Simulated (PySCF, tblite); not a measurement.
# C3H8S: protonation

Aim: compute the protonation of C3H8S (`CC(C)S`).

Computed with tblite 0.8.0 and PySCF 2.14.0 and routines of our own; the level stands in each step. Atoms count from 0.

## (1) The system as given

12 atoms, charge 0, multiplicity 1; geometry from: start built from the parent or by distance geometry.

## (2) Optimising the geometry with GFN2-xTB

What the job is given:

```
{"job": {"kind": "relax", "xc": "GFN2-xTB", "basis": "xTB"}, "charge": 0, "multiplicity": 1}
C      0.620900     1.038200    -0.501700
C      0.081000     0.045900     0.485400
C     -1.217500    -0.528000     0.072400
S      1.289500    -1.214900     0.919400
H     -0.016300     1.959300    -0.315400
H      0.561500     0.691500    -1.544900
H      1.648500     1.264500    -0.239200
H     -0.086900     0.632100     1.449300
H     -1.325900    -0.449300    -1.039600
H     -1.336300    -1.598200     0.320700
H     -2.099500     0.011800     0.503000
H      1.883500    -1.854300    -0.161400
```

Started as:

```bash
> OMP_NUM_THREADS=1 python redox_run.py task.json out
```

The driver reads the jobs from task.json and runs them one after another.

Log:

```text
step      E/eV     max force
  0    -373.45870    2.566
  1    -373.65845    1.083
  2    -373.73541    0.841
  3    -373.79536    0.613
  4    -373.84387    0.610
  5    -373.86900    0.582
  6    -373.88580    0.361
  7    -373.89646    0.363
  8    -373.90567    0.394
  9    -373.91432    0.244
 10    -373.92114    0.224
 11    -373.92938    0.310
 12    -373.94088    0.498
 13    -373.95259    0.475
 14    -373.96113    0.229
 15    -373.96594    0.190
 16    -373.96935    0.222
 17    -373.97394    0.304
 18    -373.97793    0.224
 19    -373.98065    0.123
 20    -373.98274    0.127
 21    -373.98520    0.190
 22    -373.98802    0.215
 23    -373.99108    0.154
 24    -373.99429    0.161
 25    -373.99786    0.164
 26    -374.00261    0.221
 27    -374.00995    0.267
 28    -374.02046    0.263
 29    -374.02944    0.240
 30    -374.03382    0.167
 31    -374.03744    0.235
 32    -374.03876    0.231
 33    -374.04255    0.170
 34    -374.04467    0.096
 35    -374.04655    0.076
 36    -374.04753    0.078
 37    -374.04874    0.085
 38    -374.04952    0.076
 39    -374.05033    0.058
 40    -374.05084    0.054
 41    -374.05139    0.051
 42    -374.05203    0.080
 43    -374.05268    0.088
 44    -374.05322    0.061
 45    -374.05361    0.045
 46    -374.05388    0.042
 47    -374.05411    0.044
 48    -374.05435    0.046
 49    -374.05458    0.037
 50    -374.05476    0.034
 51    -374.05491    0.030
 52    -374.05505    0.031
 53    -374.05524    0.037
 54    -374.05548    0.049
 55    -374.05576    0.051
 56    -374.05605    0.042
 57    -374.05636    0.056
 58    -374.05670    0.063
 59    -374.05705    0.060
 60    -374.05736    0.049
 61    -374.05764    0.047
 62    -374.05787    0.045
 63    -374.05803    0.028
 64    -374.05811    0.019
 65    -374.05815    0.012
 66    -374.05817    0.012
 67    -374.05818    0.008
```

Along the way: (not every step is listed)

```
step  energy from step 0 (eV)  largest force (eV/Å)
   0                   0.0000                2.5662
   1                  -0.1997                1.0831
   2                  -0.2767                0.8412
   3                  -0.3367                0.6130
   4                  -0.3852                0.6103
   5                  -0.4103                0.5822
   6                  -0.4271                0.3612
   7                  -0.4378                0.3626
   8                  -0.4470                0.3941
  13                  -0.4939                0.4747
  18                  -0.5192                0.2243
  23                  -0.5324                0.1535
  28                  -0.5618                0.2630
  33                  -0.5838                0.1699
  38                  -0.5908                0.0758
  43                  -0.5940                0.0879
  48                  -0.5956                0.0456
  53                  -0.5965                0.0373
  58                  -0.5980                0.0632
  62                  -0.5992                0.0447
  63                  -0.5993                0.0285
  64                  -0.5994                0.0187
  65                  -0.5994                0.0124
  66                  -0.5995                0.0116
  67                  -0.5995                0.0081
```

Distances of close pairs at the start and the end, largest changes first:

```
  bond  before (Å)  after (Å)  change (Å)
S3–H11       1.389      1.332      -0.058
 C1–H7       1.141      1.093      -0.048
 C0–H4       1.135      1.089      -0.047
 C1–C2       1.479      1.519      +0.041
 C1–S3       1.800      1.839      +0.039
C2–H10       1.120      1.088      -0.032
 C2–H8       1.120      1.089      -0.031
 C0–C1       1.500      1.520      +0.019
```

The end geometry stands in the next job.

## (3) Harmonic vibrations with GFN2-xTB

What the job is given:

```
{"job": {"kind": "ir", "xc": "GFN2-xTB", "basis": "xTB"}, "charge": 0, "multiplicity": 1}
C      0.625389     1.111581    -0.400570
C      0.118776     0.030195     0.539029
C     -1.194009    -0.576612     0.073546
S      1.386811    -1.284992     0.746777
H     -0.091375     1.929675    -0.443954
H      0.757182     0.713915    -1.405632
H      1.579595     1.502951    -0.055626
H      0.010603     0.433222     1.549113
H     -1.087631    -0.989722    -0.928319
H     -1.507258    -1.372695     0.744845
H     -1.969829     0.186339     0.051993
H      1.374143    -1.685227    -0.523258
```

Log:

```text
mode    cm-1     km/mol
  1     195.2     16.08
  2     220.5     20.99
  3     233.4      0.12
  4     303.0      5.89
  5     320.5      0.43
  6     413.2      1.11
  7     640.0      0.51
  8     818.3     13.27
  9     929.3      0.97
 10     948.7      1.24
 11     975.7      0.03
 12    1088.0     21.28
 13    1143.5      5.23
 14    1171.0      7.73
 15    1248.3     22.45
 16    1297.5      4.59
 17    1405.0      9.32
 18    1416.6      3.74
 19    1485.3      2.38
 20    1487.7      0.01
 21    1492.8      7.39
 22    1498.3      4.50
 23    2432.5    134.03
 24    2961.6     14.31
 25    3019.6      1.53
 26    3022.2     10.76
 27    3023.9     62.65
 28    3028.3     41.82
 29    3042.9     18.07
 30    3043.4     17.42
ZPE 265.009  H(298)-E 283.295  G(298)-E 189.435 kJ/mol  S 314.81 J/(mol K)
```

The strongest bands and the atoms that carry them (share of the mass-weighted mode):

```
cm⁻¹  km/mol                                atoms
 220    21.0                             H11 53 %
1088    21.3  H7 19 %, H4 14 %, H10 14 %, C1 13 %
1248    22.4                     H7 67 %, C1 15 %
2432   134.0                             H11 97 %
3024    62.6           H10 39 %, H5 37 %, H8 10 %
3028    41.8  H10 32 %, H5 22 %, H8 22 %, H4 19 %
3043    18.1                              H6 91 %
3043    17.4                              H9 91 %
```

## (4) Optimising the geometry at PBE0-D3(BJ)/def2-SVP

Settings changed since step 3:

```diff
@@ -1,2 +1,2 @@
-{"job": {"kind": "ir", "xc": "GFN2-xTB", "basis": "xTB"}, "charge": 0, "multiplicity": 1}
+{"job": {"xc": "PBE0", "basis": "def2-SVP", "d3": "d3bj", "grid": 1, "kind": "geom"}, "charge": 0, "multiplicity": 1}
 C      0.625389     1.111581    -0.400570
```

Log:

```text
step   0  E = -516.83751239  max force = 0.013167
step   1  E = -516.83882967  max force = 0.003196
step   2  E = -516.83886292  max force = 0.000187
step   3  E = -516.83886292  max force = 0.000132
optimisation converged
```

Wall time 7.2 s (1 thread of AMD EPYC 9R45, shared host).

Along the way:

```
step  energy from step 0 (eV)  largest force component (eV/Å)
   0                   0.0000                          0.6771
   1                  -0.0358                          0.1643
   2                  -0.0367                          0.0096
   3                  -0.0367                          0.0068
```

Distances of close pairs at the start and the end, largest changes first:

```
  bond  before (Å)  after (Å)  change (Å)
S3–H11       1.332      1.352      +0.020
C2–H10       1.088      1.103      +0.014
 C0–H4       1.089      1.103      +0.014
 C2–H8       1.089      1.102      +0.013
 C0–H5       1.089      1.102      +0.013
 C2–H9       1.087      1.099      +0.012
 C0–H6       1.088      1.099      +0.011
 C1–H7       1.093      1.104      +0.011
```

The end geometry stands in the next job.

```
                         at the end point                value
  point group (found at 0.08 Å tolerance)                   Cs
rotational constants (GHz, main isotopes)  7.894, 4.410, 3.158
                        dipole moment (D)                 1.63
```

## (5) Harmonic vibrations (C₃H₈S): PBE0-D3(BJ)/def2-SVP

What the job is given:

```
{"job": {"xc": "PBE0", "basis": "def2-SVP", "d3": "d3bj", "grid": 2, "kind": "hessian"}, "charge": 0, "multiplicity": 1}
C      0.619160     1.120687    -0.387039
C      0.136692     0.001393     0.521473
C     -1.200971    -0.574512     0.085694
S      1.405950    -1.304298     0.726394
H     -0.121706     1.936339    -0.425851
H      0.764103     0.752385    -1.415792
H      1.575946     1.533751    -0.038238
H      0.040582     0.391121     1.549394
H     -1.127665    -1.008390    -0.924980
H     -1.536819    -1.366308     0.769806
H     -1.971826     0.213175     0.055228
H      1.416701    -1.697059    -0.567350
```

Log:

```text
coarse grid: 9848 points
cycle   1  E = -516.7588071932  dE =  1.026e-01  |g| = 2.962e-01  |ddm| = 3.217e+00
cycle   2  E = -516.7624752441  dE = -3.668e-03  |g| = 2.923e-01  |ddm| = 7.174e-01
cycle   3  E = -516.7854640376  dE = -2.299e-02  |g| = 2.434e-02  |ddm| = 3.112e-01
cycle   4  E = -516.7855676879  dE = -1.037e-04  |g| = 1.611e-02  |ddm| = 6.214e-02
cycle   5  E = -516.7856387931  dE = -7.111e-05  |g| = 3.287e-03  |ddm| = 2.257e-02
cycle   6  E = -516.7856413379  dE = -2.545e-06  |g| = 6.680e-04  |ddm| = 3.811e-03
final grid: 88352 points
cycle   7  E = -516.8388379612  dE = -1.731e-05  |g| = 7.352e-03  |ddm| = 2.387e-02
cycle   8  E = -516.8388293564  dE =  8.605e-06  |g| = 9.245e-03  |ddm| = 1.739e-02
cycle   9  E = -516.8388523683  dE = -2.301e-05  |g| = 7.491e-04  |ddm| = 1.037e-02
cycle  10  E = -516.8388525118  dE = -1.435e-07  |g| = 1.399e-04  |ddm| = 9.104e-04
cycle  11  E = -516.8388525166  dE = -4.731e-09  |g| = 2.196e-05  |ddm| = 1.638e-04
cycle  12  E = -516.8388525167  dE = -1.235e-10  |g| = 5.635e-06  |ddm| = 3.289e-05
cycle  13  E = -516.8388525167  dE = -1.137e-11  |g| = 8.142e-07  |ddm| = 1.048e-05
converged SCF energy = -516.8388525167

mode    cm-1
  1     217.6
  2     250.0
  3     272.8
  4     334.1
  5     341.9
  6     409.6
  7     636.3
  8     867.9
  9     920.0
 10     927.4
 11     955.8
 12    1106.2
 13    1154.7
 14    1186.5
 15    1288.5
 16    1324.9
 17    1386.4
 18    1397.9
 19    1452.1
 20    1457.2
 21    1466.9
 22    1474.2
 23    2699.0
 24    3045.4
 25    3048.7
 26    3079.6
 27    3133.3
 28    3138.4
 29    3166.3
 30    3167.4
ZPE 270.995  H(298)-E 288.766  G(298)-E 196.066 kJ/mol  S 310.92 J/(mol K)
```

Run time: 69 s. Hardware: 1 thread of AMD EPYC 9R45, shared host; peak memory 1.5 GiB.

Zero-point energy 271.00 kJ/mol (xTB gave 265.01).

## (6) Single point (C3H8S): wB97X-D3(BJ)/def2-TZVP

Geometry: PBE0-D3(BJ)/def2-SVP.

Settings changed since step 5:

```diff
@@ -1,2 +1,2 @@
-{"job": {"xc": "PBE0", "basis": "def2-SVP", "d3": "d3bj", "grid": 2, "kind": "hessian"}, "charge": 0, "multiplicity": 1}
+{"job": {"kind": "sp", "xc": "wB97X", "basis": "def2-TZVP", "d3": "d3bj", "grid": 2}, "charge": 0, "multiplicity": 1}
 C      0.619160     1.120687    -0.387039
```

Log:

```text
coarse grid: 9848 points
cycle   1  E = -517.4552586384  dE =  2.640e-01  |g| = 2.701e-01  |ddm| = 2.275e+00
cycle   2  E = -517.4737342041  dE = -1.848e-02  |g| = 1.747e-01  |ddm| = 3.994e-01
cycle   3  E = -517.4803086493  dE = -6.574e-03  |g| = 3.557e-02  |ddm| = 1.404e-01
cycle   4  E = -517.4806750520  dE = -3.664e-04  |g| = 1.333e-02  |ddm| = 3.924e-02
cycle   5  E = -517.4807327407  dE = -5.769e-05  |g| = 3.622e-03  |ddm| = 1.613e-02
cycle   6  E = -517.4807380635  dE = -5.323e-06  |g| = 8.479e-04  |ddm| = 5.338e-03
final grid: 88352 points
cycle   7  E = -517.4744330993  dE = -3.615e-05  |g| = 3.201e-03  |ddm| = 2.657e-02
cycle   8  E = -517.4744343226  dE = -1.223e-06  |g| = 2.538e-03  |ddm| = 4.454e-03
cycle   9  E = -517.4744357633  dE = -1.441e-06  |g| = 2.414e-04  |ddm| = 1.806e-03
cycle  10  E = -517.4744357875  dE = -2.419e-08  |g| = 1.397e-04  |ddm| = 5.510e-04
cycle  11  E = -517.4744357929  dE = -5.397e-09  |g| = 2.456e-05  |ddm| = 1.520e-04
converged SCF energy = -517.4744357929
```

Wall time 6.7 s (1 thread of AMD EPYC 9R45, shared host); peak memory 0.66 GiB.

The fields below are evaluated on a grid from the run's orbitals.

Frontier orbitals at wB97X/def2-TZVP, with the share of their density that lies nearest to each atom:

```
orbital  energy (eV)                     lies on
   HOMO        -9.21            S3 77 %; H11 9 %
   LUMO         2.49  S3 25 %; H11 23 %; H7 11 %
```

ELF in a plane through or near 4 of the atoms.

Ten even steps from '0' (0.00) to '9' (1.00):
```
0000000000000000000000000000
0000000000000000000000000000
0000000000000000000000000000
0000000000000000000000000000
0000000148861001788410000000
0000000699995005999960000000
0000000699997017999960000000
0000000379995115999730000000
0000123455455225534543210000
0000589983338778341899850000
0000589986467667646899850000
0000146541013453101355410000
0000000000024544200000000000
0000000002456666542000000000
0000000025678888765200000000
0000000024556666554200000000
0000000001121111111000000000
0000000000000000000000000000
0000000000000000000000000000
0000000000000000000000000000
```
The map spans 9.5 Å across and 9.5 Å up, centred on the molecule. Atoms in the plane (x, y in Å): C0 (-1.3, 0.4), C2 (1.3, 0.4), H4 (-1.3, 1.5), H10 (1.3, 1.5).

On the surface of density 0.002 e/bohr³ the electrostatic potential runs from -1.04 V near S3 to 1.05 V near H11.

## (7) Relaxing the molecule with GFN2-xTB

This step treats C3H9S+, `CC(C)[SH2+]`.

What the job is given:

```
{"job": {"kind": "relax", "xc": "GFN2-xTB", "basis": "xTB"}, "charge": 1, "multiplicity": 1}
C      0.635400     1.114600    -0.392300
C      0.126000     0.010000     0.498500
C     -1.183500    -0.582100     0.088900
S      1.403500    -1.289700     0.705800
H     -0.124900     1.932500    -0.414500
H      0.753100     0.750700    -1.424600
H      1.576400     1.539600    -0.049200
H      0.052000     0.400100     1.554400
H     -1.118700    -1.015200    -0.926200
H     -1.546200    -1.369000     0.775100
H     -1.978700     0.209200     0.048400
H      1.408200    -1.703800    -0.567500
H      2.133400    -2.014100     1.665900
```

Log:

```text
step      E/eV     max force
  0    -373.66629    3.336
  1    -373.88967    1.691
  2    -374.08567    2.121
  3    -374.40464    2.179
  4    -374.58945    2.510
  5    -374.76396    2.017
  6    -374.95482    1.021
  7    -375.00290    0.712
  8    -375.04377    0.618
  9    -375.07269    0.553
 10    -375.10230    0.526
 11    -375.13664    0.545
 12    -375.17230    0.599
 13    -375.20966    0.562
 14    -375.24479    0.716
 15    -375.27573    0.606
 16    -375.30129    0.412
 17    -375.32543    0.467
 18    -375.34305    0.431
 19    -375.35329    0.218
 20    -375.35945    0.193
 21    -375.36635    0.258
 22    -375.37604    0.363
 23    -375.38535    0.375
 24    -375.39152    0.194
 25    -375.39494    0.149
 26    -375.39730    0.130
 27    -375.39974    0.145
 28    -375.40110    0.092
 29    -375.40162    0.050
 30    -375.40195    0.052
 31    -375.40242    0.072
 32    -375.40294    0.072
 33    -375.40337    0.056
 34    -375.40370    0.053
 35    -375.40412    0.063
 36    -375.40482    0.091
 37    -375.40580    0.101
 38    -375.40679    0.081
 39    -375.40762    0.068
 40    -375.40840    0.071
 41    -375.40924    0.095
 42    -375.41001    0.076
 43    -375.41052    0.061
 44    -375.41086    0.059
 45    -375.41124    0.063
 46    -375.41174    0.071
 47    -375.41225    0.054
 48    -375.41265    0.059
 49    -375.41303    0.058
 50    -375.41353    0.074
 51    -375.41409    0.070
 52    -375.41455    0.056
 53    -375.41484    0.041
 54    -375.41510    0.046
 55    -375.41544    0.075
 56    -375.41588    0.074
 57    -375.41626    0.039
 58    -375.41642    0.027
 59    -375.41646    0.025
 60    -375.41655    0.022
 61    -375.41661    0.028
 62    -375.41667    0.022
 63    -375.41671    0.023
 64    -375.41677    0.025
 65    -375.41685    0.026
 66    -375.41696    0.037
 67    -375.41707    0.034
 68    -375.41720    0.030
 69    -375.41736    0.037
 70    -375.41751    0.032
 71    -375.41763    0.041
 72    -375.41771    0.026
 73    -375.41777    0.020
 74    -375.41782    0.011
 75    -375.41785    0.010
 76    -375.41786    0.009
```

Step by step: (not every step is listed)

```
step  energy from step 0 (eV)  largest force (eV/Å)
   0                   0.0000                3.3356
   1                  -0.2234                1.6909
   2                  -0.4194                2.1211
   3                  -0.7383                2.1789
   4                  -0.9232                2.5098
   5                  -1.0977                2.0165
   6                  -1.2885                1.0214
   7                  -1.3366                0.7120
   8                  -1.3775                0.6184
  14                  -1.5785                0.7162
  20                  -1.6932                0.1927
  26                  -1.7310                0.1298
  32                  -1.7366                0.0716
  38                  -1.7405                0.0809
  44                  -1.7446                0.0589
  50                  -1.7472                0.0738
  56                  -1.7496                0.0735
  62                  -1.7504                0.0217
  68                  -1.7509                0.0303
  71                  -1.7513                0.0415
  72                  -1.7514                0.0265
  73                  -1.7515                0.0200
  74                  -1.7515                0.0110
  75                  -1.7516                0.0097
  76                  -1.7516                0.0088
```

Close pairs (by a distance rule), those that changed most:

```
  bond  before (Å)  after (Å)  change (Å)
 C1–S3       1.834      1.890      +0.056
S3–H12       1.407      1.352      -0.055
 C1–H7       1.128      1.092      -0.036
C2–H10       1.123      1.089      -0.034
 C0–H4       1.117      1.088      -0.029
 C2–H9       1.105      1.088      -0.018
 C2–H8       1.106      1.088      -0.017
 C1–C2       1.494      1.509      +0.015
```

The end geometry stands in the next job.

## (8) Harmonic vibrations with GFN2-xTB

What the job is given:

```
{"job": {"kind": "ir", "xc": "GFN2-xTB", "basis": "xTB"}, "charge": 1, "multiplicity": 1}
C      0.616069     1.155185    -0.427489
C      0.213623     0.084911     0.563185
C     -1.038782    -0.664625     0.178345
S      1.669344    -1.112699     0.704077
H     -0.149995     1.927582    -0.438963
H      0.699725     0.755694    -1.435787
H      1.555544     1.627620    -0.151079
H      0.141094     0.498066     1.571636
H     -0.954700    -1.107964    -0.811796
H     -1.301055    -1.436935     0.897966
H     -1.864701     0.044249     0.148894
H      1.540314    -1.652719    -0.528651
H      1.009442    -2.135565     1.292212
```

Log:

```text
mode    cm-1     km/mol
  1     139.9     40.79
  2     217.6      1.13
  3     247.1      0.21
  4     274.6      1.90
  5     317.8      2.26
  6     398.6      0.15
  7     534.1     19.85
  8     719.0      6.49
  9     735.4     16.92
 10     916.0     14.25
 11     950.8      2.58
 12     958.9      0.54
 13    1060.6     40.63
 14    1089.5      4.42
 15    1148.5      3.95
 16    1153.0     33.59
 17    1201.7     25.96
 18    1279.0      0.64
 19    1408.7     42.46
 20    1420.9     17.59
 21    1455.5      0.75
 22    1464.4      8.97
 23    1469.5      8.85
 24    1475.4     37.35
 25    2293.3     31.53
 26    2302.2     39.96
 27    2974.7      0.22
 28    3039.5      2.00
 29    3045.6      2.35
 30    3047.1      4.32
 31    3051.9      6.08
 32    3054.1      6.47
 33    3059.4      3.35
ZPE 286.531  H(298)-E 305.773  G(298)-E 210.011 kJ/mol  S 321.19 J/(mol K)
```

Which atoms move in the most intense modes:

```
cm⁻¹  km/mol                                atoms
 140    40.8                   H11 46 %, H12 44 %
1061    40.6           H4 17 %, H10 15 %, H7 14 %
1153    33.6            C1 30 %, H7 14 %, H8 10 %
1202    26.0                              H7 63 %
1409    42.5  H4 17 %, H6 17 %, H10 13 %, H5 12 %
1475    37.4  H10 30 %, H4 20 %, H9 16 %, H8 11 %
2293    31.5                   H12 50 %, H11 47 %
2302    40.0                   H11 50 %, H12 47 %
```

## (9) Relaxing the molecule at PBE0-D3(BJ)/def2-SVP

This step treats C3H9S+, `CC(C)[SH2+]`.

Settings changed since step 8:

```diff
@@ -1,2 +1,2 @@
-{"job": {"kind": "ir", "xc": "GFN2-xTB", "basis": "xTB"}, "charge": 1, "multiplicity": 1}
+{"job": {"xc": "PBE0", "basis": "def2-SVP", "d3": "d3bj", "grid": 1, "kind": "geom"}, "charge": 1, "multiplicity": 1}
 C      0.616069     1.155185    -0.427489
```

Log:

```text
step   0  E = -517.15364785  max force = 0.010008
step   1  E = -517.15525525  max force = 0.003141
step   2  E = -517.15530073  max force = 0.000410
step   3  E = -517.15530509  max force = 0.000212
optimisation converged
```

Wall time 8.4 s (1 thread of AMD EPYC 9R45, shared host).

The steps of the relaxation:

```
step  energy from step 0 (eV)  largest force component (eV/Å)
   0                   0.0000                          0.5146
   1                  -0.0437                          0.1615
   2                  -0.0450                          0.0211
   3                  -0.0451                          0.0109
```

Distances of close pairs at the start and the end, largest changes first:

```
  bond  before (Å)  after (Å)  change (Å)
 C1–S3       1.890      1.875      -0.016
 C0–H5       1.088      1.101      +0.013
 C2–H8       1.088      1.101      +0.013
 C0–H4       1.088      1.100      +0.013
C2–H10       1.089      1.101      +0.012
 C0–H6       1.087      1.100      +0.012
 C2–H9       1.088      1.100      +0.012
 C1–H7       1.092      1.104      +0.011
```

The next job starts from the end point, and lists it.

```
                         at the end point                value
  point group (found at 0.08 Å tolerance)                   C1
rotational constants (GHz, main isotopes)  7.518, 4.336, 3.074
```

(Part 1 of 2 ends here.)
